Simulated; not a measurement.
# C4H5F: molecular dynamics, part 2 of 2

The plan is to follow the molecule's vibrations and see whether its bonds hold. The start is relaxed first. Runs: 150 steps of 1 fs under a Langevin thermostat at 700 K; 150 steps of 0.5 fs under a Langevin thermostat at 300 K. SMILES of the start: C=CC=CF.

RKS PBE/STO-3G. Earlier steps stand in the parts before.

## (7) Run 2

150 steps of 0.5 fs under a Langevin thermostat at 300 K, starting from the last frame of an earlier run, with new velocities.

File input.yaml:

```yaml
crystal:
  periodic: [false, false, false]
  atoms:
    - { symbol: C, position_ang: [-0.875395, 1.255996, -0.862144] }
    - { symbol: C, position_ang: [-0.110227, 0.609179, 0.069413] }
    - { symbol: C, position_ang: [0.042556, -0.840508, -0.044218] }
    - { symbol: C, position_ang: [1.189575, -1.54257, 0.257732] }
    - { symbol: F, position_ang: [1.33424, -2.814135, -0.201086] }
    - { symbol: H, position_ang: [-1.481466, 0.630852, -1.529824] }
    - { symbol: H, position_ang: [-0.936793, 2.313201, -1.11066] }
    - { symbol: H, position_ang: [0.473331, 1.098576, 0.867803] }
    - { symbol: H, position_ang: [-0.632635, -1.378286, -0.843449] }
    - { symbol: H, position_ang: [1.909563, -0.924813, 0.860827] }
basis:
  gaussian: { orbitals: STO-3G }
hamiltonian:
  xc: pbe
md:
  timestep: 0.5
  n_steps: 150
  ensemble: nvt_langevin
  temperature: 300.0
  initial_velocities: maxwell_boltzmann
  seed: 272456
  friction: 0.05
scf:
  lower_state_search: "off"
```

Launch:

```
$ dft run input.yaml --threads 1 --pin off --max-ram 2048MiB --backend cpu --events-out ev --progress --plain --runs-dir out
```

Standard output, shortened:

```text
Warning: RAYON_NUM_THREADS=1 ignored (pool sized by the plan → 1); use --threads N
[...]
Functional definition: PBE
[...]
457 factors; integrals over basis functions are off by at most 1.7e-5 eV
[...]
mean field -6845.07458480 eV, -251.5518512333 hartree, gradient 4.1e-6 eV, S^2 0.000000; 0 other end points of the search recorded, 0 dependent functions left out
[...]
reference -6845.07460536 eV, -251.5518519889 hartree; 19, 19 occupied and 11, 11 virtual orbitals, 457 factors
md step     0: t =     0.00 fs  T =   270.0 K  F+E_penalty+E_count = -6845.07458480 eV  E_kin = 0.349002 eV  (14 SCF iters)
[...]
md step    18: t =     9.00 fs  T =   233.7 K  F+E_penalty+E_count = -6845.06723296 eV  E_kin = 0.302020 eV  (21 SCF iters)
[...]
md step    36: t =    18.00 fs  T =   354.1 K  F+E_penalty+E_count = -6844.98093332 eV  E_kin = 0.457708 eV  (21 SCF iters)
[...]
md step    54: t =    27.00 fs  T =   422.6 K  F+E_penalty+E_count = -6845.13513189 eV  E_kin = 0.546232 eV  (22 SCF iters)
[...]
md step    72: t =    36.00 fs  T =   336.4 K  F+E_penalty+E_count = -6845.29891202 eV  E_kin = 0.434817 eV  (21 SCF iters)
md step    73: t =    36.50 fs  T =   312.0 K  F+E_penalty+E_count = -6845.28580612 eV  E_kin = 0.403328 eV  (21 SCF iters)
```

## (8) The log goes on: dynamics from the last frame of an earlier run

Output, continued, shortened:

```text
md step    74: t =    37.00 fs  T =   268.4 K  F+E_penalty+E_count = -6845.26590393 eV  E_kin = 0.346992 eV  (21 SCF iters)
[...]
md step    93: t =    46.50 fs  T =   403.8 K  F+E_penalty+E_count = -6845.44479124 eV  E_kin = 0.521929 eV  (22 SCF iters)
[...]
md step   112: t =    56.00 fs  T =   268.5 K  F+E_penalty+E_count = -6845.42961020 eV  E_kin = 0.347079 eV  (22 SCF iters)
[...]
md step   131: t =    65.50 fs  T =   332.4 K  F+E_penalty+E_count = -6845.53707989 eV  E_kin = 0.429682 eV  (21 SCF iters)
[...]
md step   149: t =    74.50 fs  T =   230.4 K  F+E_penalty+E_count = -6845.53579158 eV  E_kin = 0.297775 eV  (21 SCF iters)
[...]
md step   150: t =    75.00 fs  T =   260.4 K  F+E_penalty+E_count = -6845.56969990 eV  E_kin = 0.336625 eV  (21 SCF iters)
Total energy: -6845.56972064 eV, -251.5700471398 hartree
[...]
Atom 1 at    -0.217666     0.720935    -0.009936 Å, force    -0.127147    -1.065761    -0.487916 eV/Å
Atom 2 at     0.141674    -0.671680    -0.381226 Å, force    -0.184189     0.288720    -0.420005 eV/Å
Atom 3 at     1.078222    -1.385749     0.315950 Å, force    -0.613206    -2.076760    -1.179690 eV/Å
Atom 4 at     1.326648    -2.754388     0.126708 Å, force    -0.173666     1.534367    -0.008021 eV/Å
Atom 5 at    -1.662578     0.989216    -1.523512 Å, force    -0.188609     0.406391     0.115798 eV/Å
Atom 6 at    -1.492223     2.455537    -0.256495 Å, force     0.256476    -1.091960    -0.614963 eV/Å
Atom 7 at     0.254678     1.106547     0.880304 Å, force     0.598262     0.468002     0.856135 eV/Å
Atom 8 at    -0.395504    -1.116449    -1.251509 Å, force     0.131272     0.001661     0.472632 eV/Å
Atom 9 at     1.681911    -0.931011     1.084757 Å, force     0.752319     0.573000     1.228213 eV/Å
Dipole moment:     0.055285    -0.006025     0.058335 e Å
Checks for a lower state left out: stability, starts, cluster_reference, orbital_swaps, neighbouring_geometries, increment
```

Wall time 6.6 min (1 thread of an x86-64 CPU, shared host); peak memory 0.09 GiB.

## (9) The trajectory

The trajectory, every 8 steps (energies from step 0):

```csv
time (fs),T (K),potential energy change (meV/atom)
0.0,270,0.0
4.0,406,-12.5
8.0,242,2.0
12.0,377,-3.5
16.0,546,-7.5
20.0,451,-1.6
24.0,434,-2.6
28.0,451,-8.9
32.0,423,-22.7
36.0,336,-22.4
40.0,342,-30.1
44.0,362,-35.9
48.0,417,-38.5
52.0,352,-31.4
56.0,269,-35.5
60.0,275,-38.8
64.0,264,-42.9
68.0,275,-41.8
72.0,291,-52.4
75.0,260,-49.5
```

time (fs), T (K) and a bar:
```
      0.0        270 ###
      3.5        457 #######################
      6.5        372 ##############
     10.0        328 #########
     13.0        350 ###########
     16.5        452 ######################
     19.5        411 ##################
     23.0        399 ################
     26.0        483 #########################
     29.5        528 ##############################
     32.5        372 ##############
     36.0        336 ##########
     39.0        331 #########
     42.5        324 #########
     45.5        406 #################
     49.0        399 ################
     52.0        352 ############
     55.5        307 #######
     58.5        278 ####
     62.0        254 #
     65.0        322 ########
     68.5        242 
     71.5        273 ###
     75.0        260 ##
```

## (10) Positions and forces

Extended XYZ, with forces in eV/Å:

```xyz
10
time_fs=9.5 T=283 dE=-0.0223
C    -0.847    1.247   -0.895   -0.381    0.300    0.448
C    -0.108    0.662    0.068   -0.607   -1.812   -1.129
C     0.035   -0.861   -0.074   -1.152    1.604    0.323
C     1.137   -1.526    0.307    2.331   -2.523    0.245
F     1.318   -2.823   -0.198   -0.132    0.667    0.780
H    -1.326    0.575   -1.620   -0.343    0.435   -0.329
H    -1.048    2.332   -0.883    0.008   -0.092   -0.400
H     0.433    1.302    0.776    0.345   -0.415    0.573
H    -0.755   -1.512   -0.601    0.983    1.456    0.292
H     2.023   -1.241    0.981   -1.052    0.381   -0.802
10
time_fs=19.0 T=360 dE=0.0499
C    -0.849    1.251   -0.941    0.027    1.264    1.686
C    -0.133    0.629    0.041   -0.711    1.511   -1.345
C     0.070   -0.751   -0.081   -0.494   -4.282   -0.196
C     1.143   -1.542    0.312    0.170    3.158    1.148
F     1.282   -2.778   -0.169    0.366   -1.786   -0.009
H    -1.371    0.812   -1.783   -0.108   -0.808   -0.350
H    -1.053    2.307   -0.789   -0.005    0.800   -0.286
H     0.381    1.165    0.821    0.420    0.912    0.723
H    -0.818   -1.261   -0.575    1.403    0.126   -0.094
H     1.986   -1.105    1.008   -1.067   -0.895   -1.276
10
time_fs=28.0 T=451 dE=-0.0889
C    -0.922    1.325   -0.940    1.637    0.294    2.841
C    -0.149    0.690   -0.005   -0.794    0.451    0.128
C     0.105   -0.746   -0.079   -3.484    0.757   -3.281
C     1.133   -1.463    0.327    4.070   -1.593    1.528
F     1.295   -2.776   -0.126    0.133    1.007    0.820
H    -1.263    0.763   -1.761   -1.008   -0.798   -1.863
H    -1.163    2.378   -0.797   -0.201    0.432   -0.384
H     0.215    1.199    0.896    0.260    0.500    0.113
H    -0.595   -1.225   -0.850    0.877    0.144    1.075
H     2.010   -0.994    0.969   -1.490   -1.195   -0.976
10
time_fs=37.5 T=267 dE=-0.1765
C    -0.988    1.375   -0.866   -0.334    2.517    0.538
C    -0.191    0.731    0.004    0.584   -1.317    0.641
C     0.075   -0.737   -0.176    2.041   -0.798   -0.014
C     1.182   -1.454    0.343   -0.299    1.161   -0.392
F     1.334   -2.752   -0.064    0.104   -0.308    0.090
H    -1.339    0.886   -1.743   -0.754   -1.002   -1.225
H    -1.309    2.460   -0.816    0.657   -1.028    0.281
H     0.300    1.236    0.879   -0.408   -0.277   -0.477
H    -0.445   -1.354   -0.987    0.035    1.052    1.048
H     2.100   -1.104    0.965   -1.625    0.000   -0.489
10
time_fs=47.0 T=384 dE=-0.3680
C    -1.083    1.387   -0.820    0.298    1.275    2.132
C    -0.219    0.713    0.022    0.009    0.194   -0.937
C     0.162   -0.723   -0.204   -1.950    1.698   -0.762
C     1.171   -1.415    0.337    1.708   -1.651    0.751
F     1.344   -2.766   -0.032    0.229    1.626    0.781
H    -1.635    0.875   -1.599   -0.264   -0.401   -0.673
H    -1.401    2.480   -0.623    0.702   -1.707   -0.326
H     0.312    1.272    0.832   -0.228   -0.293   -0.283
H    -0.469   -1.276   -0.919   -0.138    0.056   -0.161
H     1.899   -0.940    1.074   -0.366   -0.798   -0.523
10
time_fs=56.0 T=269 dE=-0.3550
C    -1.144    1.401   -0.736   -1.154    2.440    0.505
C    -0.255    0.726    0.001    2.698   -0.820    0.587
C     0.172   -0.662   -0.269   -0.613   -1.477    0.621
C     1.169   -1.432    0.344   -0.502    1.437   -0.048
F     1.322   -2.758    0.020    0.159    0.320    0.205
H    -1.819    0.918   -1.461    0.131    0.114   -0.159
H    -1.288    2.517   -0.493   -0.123   -1.651   -0.611
H     0.408    1.243    0.736   -0.485    0.154   -0.181
H    -0.558   -1.215   -0.907    0.574    0.015   -0.097
H     1.912   -1.001    1.110   -0.684   -0.532   -0.822
10
time_fs=65.5 T=332 dE=-0.4625
C    -1.176    1.448   -0.678    0.683    0.107    1.025
C    -0.225    0.724    0.030   -0.852    1.293   -1.564
C     0.171   -0.657   -0.346   -0.746   -0.356    0.611
C     1.122   -1.401    0.311    0.194   -0.287   -0.059
F     1.316   -2.738    0.084   -0.099   -0.069   -0.332
H    -1.787    1.000   -1.473    0.065   -0.174   -0.206
H    -1.406    2.536   -0.471    0.282   -1.092    0.088
H     0.310    1.293    0.822    0.195   -0.566   -0.083
H    -0.481   -1.226   -1.063    0.357    0.587    0.272
H     1.855   -1.027    1.054   -0.077    0.559    0.247
10
time_fs=75.0 T=260 dE=-0.4951
C    -1.178    1.433   -0.633   -0.452    0.962    0.038
C    -0.218    0.721   -0.010   -0.127   -1.066   -0.488
C     0.142   -0.672   -0.381   -0.184    0.289   -0.420
C     1.078   -1.386    0.316   -0.613   -2.077   -1.180
F     1.327   -2.754    0.127   -0.174    1.534   -0.008
H    -1.663    0.989   -1.524   -0.189    0.406    0.116
H    -1.492    2.455   -0.257    0.257   -1.092   -0.615
H     0.255    1.107    0.880    0.598    0.468    0.856
H    -0.396   -1.116   -1.252    0.131    0.002    0.473
H     1.682   -0.931    1.085    0.752    0.573    1.228
```

Reading of run 2. Against a set 300 K the second half averages 306 K with a spread of 59 K. The bonds all hold.

## (11) What came out

The summary covers parts 1 to 2.

| quantity | value |
| --- | --- |
| relaxation of the start | 5 moves, 0.848 eV lower |
| run 1: length | 150 steps of 1 fs |
| run 1: temperature, first and last step | 630 and 410 K |
| run 1: temperature, second half | mean 484 K, from 228 to 761 K |
| run 1: potential energy, second half | +57 meV/atom from this run's first step |
| run 1: bonds formed or broken | 0 |
| run 2: length | 150 steps of 0.5 fs |
| run 2: temperature, first and last step | 270 and 260 K |
| run 2: temperature, second half | mean 306 K, from 200 to 422 K |
| run 2: potential energy, second half | -38 meV/atom from this run's first step |
| run 2: bonds formed or broken | 0 |

Mean temperatures of the second halves: 484 K, 306 K. No bond formed or broke in any run. Averages from a run of 75 fs with 10 atoms are rough. The nuclei move classically, without zero-point motion, which matters most for hydrogen. In so small a basis the energies are only a sketch.
